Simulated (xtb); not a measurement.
Input for xtb (N2O+ as a quartet, an excited state, since the ground state is a doublet; the geometry is held fixed and not relaxed for this state):
```
$ xtb mol.xyz --gfn 1 --chrg 1 --uhf 3 --json

# file mol.xyz
3

N     -0.00000000    -0.00000000    -1.17224503
N     -0.00000000    -0.00000000    -0.06654726
O      0.00000000     0.00000000     1.08394325
```

Task: What are the computed Mulliken charges in atom order (GFN1-xTB (xtb))?

Result: N1 0.33, N2 0.60, O3 0.07

Task: What total energy does GFN1-xTB give?

Result: -10.0280 Eh
